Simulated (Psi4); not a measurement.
# CH6BN− (SMILES [BH2-]NC) at UMP3/cc-pVDZ

What is the energy change on altering one bond length of CH6BN− at UMP3/cc-pVDZ? 

The calculation is run with Psi4 1.11.

3 further runs of the same task are left out: 3 set aside as unsound or not needed.

## Step 1: Starting point

The species is CH6BN− (9 atoms), meant as a doublet with charge -1. SMILES: `[BH2-]NC`. Geometry: relaxed at GFN2-xTB.

Bond lengths: B1–N2 1.579 Å, N2–C3 1.427 Å, B1–H4 1.245 Å, B1–H5 1.244 Å, N2–H6 1.019 Å, C3–H7 1.094 Å, C3–H8 1.126 Å, C3–H9 1.111 Å. Some angles: B1–N2–C3 115.8°, B1–N2–H6 109.3°, C3–N2–H6 109.1°, N2–B1–H4 109.8°, N2–B1–H5 109.2°, N2–C3–H7 108.4°, N2–C3–H8 116.1°, N2–C3–H9 112.1°, H4–B1–H5 112.5°, H7–C3–H8 106.3°.

## Step 2: The energy at UMP3/cc-pVDZ

Input file job.in:

```
memory 1.6 GB

molecule molecule1 {
  -1 2
  B     -0.456320     0.668700    -1.196350
  N     -0.238520     0.436010     0.349840
  C      0.493030    -0.737430     0.704150
  H     -1.253040    -0.177580    -1.642960
  H     -0.846250     1.835380    -1.384020
  H      0.223410     1.251260     0.750660
  H     -0.012750    -1.603660     0.267280
  H      1.560010    -0.782310     0.347900
  H      0.530430    -0.890380     1.803490
  symmetry c1
  no_reorient
  no_com
}

set globals {
  basis cc-pVDZ
  reference uhf
  puream true
  e_convergence 1e-09
  d_convergence 1e-08
  scf_type pk
  num_frozen_docc 3
  maxiter 200
  mp_type conv
}

energy("mp3")
```

Launch:

```bash
$ psi4 -i job.in -o job.out -n 1
```

job.out:

```text
[...]
  Running in c1 symmetry.
[...]
  Nuclear repulsion =   68.874971085849580
[...]
  Multiplicity = 2
[...]
  Nalpha       = 13
  Nbeta        = 12
[...]
    Number of basis functions: 72
[...]
   @UHF iter   1:  -120.28294849559612   -7.59573e-01   6.40425e-03 ADIIS/DIIS
[...]
   @UHF iter  15:  -120.42515745314839   -1.76215e-12   4.80972e-09 DIIS
[...]
   @S^2 Observed:                7.551938079E-01
[...]
    Orbital Energies [Eh]
    ---------------------
    Alpha Occupied:
       1A    -15.307306     2A    -11.068339     3A     -7.331976
       4A     -0.948102     5A     -0.688243     6A     -0.466803
       7A     -0.416973     8A     -0.381622     9A     -0.336932
      10A     -0.243470    11A     -0.202632    12A     -0.179471
      13A     -0.003538
    Alpha Virtual:
      14A      0.356080    15A      0.407849    16A      0.416606
      17A      0.438284    18A      0.496220    19A      0.496993
      20A      0.504239    21A      0.575441    22A      0.686382
      23A      0.694781    24A      0.792535    25A      0.814459
[...]
  @UHF Final Energy:  -120.42515745314839
   => Energetics <=
    Nuclear Repulsion Energy =             68.8749710858495803
    One-Electron Energy =                -303.5718944976563307
    Two-Electron Energy =                 114.2717659586583636
    Total Energy =                       -120.4251574531483868
  UHF NO Occupations:
  HONO-2 :   11  A 1.9995585
  HONO-1 :   12  A 1.9983049
[...]
 Multipole Moments:
 ------------------------------------------------------------------------------------
     Multipole            Electronic (a.u.)      Nuclear  (a.u.)        Total (a.u.)
 ------------------------------------------------------------------------------------
 L = 1.  Multiply by 2.5417464519 to convert [e a0] to [Debye]
 Dipole X            :          2.5092732           -1.4952458            1.0140274
 Dipole Y            :         -3.9447703            3.0305538           -0.9142165
 Dipole Z            :          0.2929367            1.5767497            1.8696864
 Magnitude           :                                                    2.3151178
[...]
	SCS-MP2 Total Energy (a.u.)        :  -120.84582792274877
	SOS-MP2 Total Energy (a.u.)        :  -120.84640110323902
[...]
	SOS-PI-MP2 Total Energy (a.u.)     :  -120.87880446093830
[...]
	MP2 Total Energy (a.u.)            :  -120.84468156176828
[...]
	SCS-MP3 Total Energy (a.u.)        :  -120.85470743085725
[...]
	MP3 Total Energy (a.u.)            :  -120.88019959420218
[...]
```

Run time: 9 s. Hardware: 1 thread of Intel Xeon Platinum 8488C (Sapphire Rapids), shared host; peak memory 0.42 GiB.

## Step 3: The distorted shape

Input file ch6bn.json:

```json
{
 "schema_name": "qcschema_input",
 "schema_version": 1,
 "molecule": {
  "schema_name": "qcschema_molecule",
  "schema_version": 2,
  "symbols": ["B", "N", "C", "H", "H", "H", "H", "H", "H"],
  "geometry": [-0.94712884, 1.61049263, -4.75366087, -0.53554649, 1.17077226, -1.83178523, 0.84688265, -1.04670796, -1.16223637, -2.45271144, 0.01125521, -5.59763145, -1.68398975, 3.81519831, -5.10830577, 0.33737469, 2.71137148, -1.07434521, -0.10890303, -2.68364542, -1.98780102, 2.86318263, -1.13151887, -1.8354513, 1.00236743, -1.68257435, 3.40810217],
  "molecular_charge": -1,
  "molecular_multiplicity": 2,
  "fix_symmetry": "c1"
 },
 "driver": "energy",
 "model": {
  "method": "mp3",
  "basis": "cc-pVDZ"
 },
 "keywords": {
  "reference": "uhf",
  "puream": true,
  "e_convergence": 1e-09,
  "d_convergence": 1e-08,
  "scf_type": "pk",
  "num_frozen_docc": 3,
  "maxiter": 200,
  "mp_type": "conv"
 }
}
```

Launch:

```bash
$ psi4 --qcschema ch6bn.json -n 1 --memory 1600MB
```

stdout:

```text
[...]
  Running in c1 symmetry.
[...]
  Nuclear repulsion =   66.147392489593813
[...]
  Multiplicity = 2
[...]
  Nalpha       = 13
  Nbeta        = 12
[...]
    Number of basis functions: 72
[...]
   @UHF iter   1:  -120.12207877344248   -9.93195e-01   6.35978e-03 DIIS/ADIIS
[...]
   @UHF iter  26:  -120.27864384744241   -2.70006e-12   4.57326e-09 DIIS
[...]
   @S^2 Observed:                8.191817939E-01
[...]
    Orbital Energies [Eh]
    ---------------------
    Alpha Occupied:
       1A    -15.412132     2A    -11.059578     3A     -7.490524
       4A     -1.012400     5A     -0.689061     6A     -0.545743
       7A     -0.453305     8A     -0.380822     9A     -0.367706
      10A     -0.319494    11A     -0.257695    12A     -0.158921
      13A     -0.046420
    Alpha Virtual:
      14A      0.212941    15A      0.344507    16A      0.389468
      17A      0.410209    18A      0.418123    19A      0.421258
      20A      0.454239    21A      0.556112    22A      0.613901
      23A      0.621940    24A      0.728928    25A      0.779855
[...]
  @UHF Final Energy:  -120.27864384744241
   => Energetics <=
    Nuclear Repulsion Energy =             66.1473924895938126
    One-Electron Energy =                -296.8818318349490255
    Two-Electron Energy =                 110.4557954979128027
    Total Energy =                       -120.2786438474424102
  UHF NO Occupations:
  HONO-2 :   11  A 1.9933849
  HONO-1 :   12  A 1.9737750
[...]
 Multipole Moments:
 ------------------------------------------------------------------------------------
     Multipole            Electronic (a.u.)      Nuclear  (a.u.)        Total (a.u.)
 ------------------------------------------------------------------------------------
 L = 1.  Multiply by 2.5417464519 to convert [e a0] to [Debye]
 Dipole X            :         -1.1838206            0.9055101           -0.2783106
 Dipole Y            :          3.3280135           -1.5958581            1.7321555
 Dipole Z            :         -6.3605075            2.3310773           -4.0294303
 Magnitude           :                                                    4.3947841
[...]
	SCS-MP2 Total Energy (a.u.)        :  -120.69978267474964
	SOS-MP2 Total Energy (a.u.)        :  -120.70114008020323
[...]
	SOS-PI-MP2 Total Energy (a.u.)     :  -120.73363979041559
[...]
	MP2 Total Energy (a.u.)            :  -120.69706786384251
[...]
	SCS-MP3 Total Energy (a.u.)        :  -120.70792241130675
[...]
	MP3 Total Energy (a.u.)            :  -120.72962681007094
[...]
```

The result, in JSON:

```text
{
 "driver": "energy",
 "model": {
  "method": "mp3",
  "basis": "cc-pVDZ"
 },
 "success": true,
 "return_result": -120.72962681007094,
 "properties": {
  "calcinfo_nbasis": 72,
  "calcinfo_nmo": 72,
  "calcinfo_nalpha": 13,
  "calcinfo_nbeta": 12,
  "calcinfo_natom": 9,
  "nuclear_repulsion_energy": 66.14739248959381,
  "return_energy": -120.72962681007094,
  "scf_one_electron_energy": -296.881831834949,
  "scf_two_electron_energy": 110.4557954979128,
  "scf_dipole_moment": [-0.27831055180636133, 1.7321554545794757, -4.0294302756010065],
  "scf_total_energy": -120.27864384744241,
  "scf_iterations": 26,
  "mp2_same_spin_correlation_energy": -0.09342691427638247,
  "mp2_opposite_spin_correlation_energy": -0.32499710212370814,
  "mp2_singles_energy": 0.0,
  "mp2_doubles_energy": -0.4184240164000906,
  "mp2_correlation_energy": -0.4184240164000954,
  "mp2_total_energy": -120.6970678638425
 }
}
```

Run time: 8.7 s. Hardware: 1 thread of Intel Xeon Platinum 8488C (Sapphire Rapids), shared host; peak memory 0.42 GiB.

## Step 4: Results

Level: UMP3/cc-pVDZ, 3 core orbitals frozen.

```
                                                                   quantity          value
                                                  first shape: total energy  -120.88020 Eh
    first shape: HOMO energy (Hartree–Fock orbitals) (highest over α and β)       -0.10 eV
     first shape: LUMO energy (Hartree–Fock orbitals) (lowest over α and β)        9.50 eV
                   first shape: correlation energy (3 core orbitals frozen)     -455.0 mEh
                             first shape: ⟨S²⟩ of the reference determinant          0.755
                                              distorted shape: total energy  -120.72963 Eh
distorted shape: HOMO energy (Hartree–Fock orbitals) (highest over α and β)        0.10 eV
 distorted shape: LUMO energy (Hartree–Fock orbitals) (lowest over α and β)        5.52 eV
               distorted shape: correlation energy (3 core orbitals frozen)     -451.0 mEh
                         distorted shape: ⟨S²⟩ of the reference determinant          0.819
          energy change with the C3–H9 bond stretched from 1.111 to 2.443 Å       4.097 eV
```

What this shows: With the C3–H9 bond stretched from 1.111 to 2.443 Å the energy rises by 4.10 eV (94 kcal/mol). The first shape isn't relaxed at this level, so the change isn't measured from a minimum. The HOMO (distorted shape) lies at positive energy, 0.10 eV: the electron is unbound at this level or held by a compact basis; values depend on the basis.
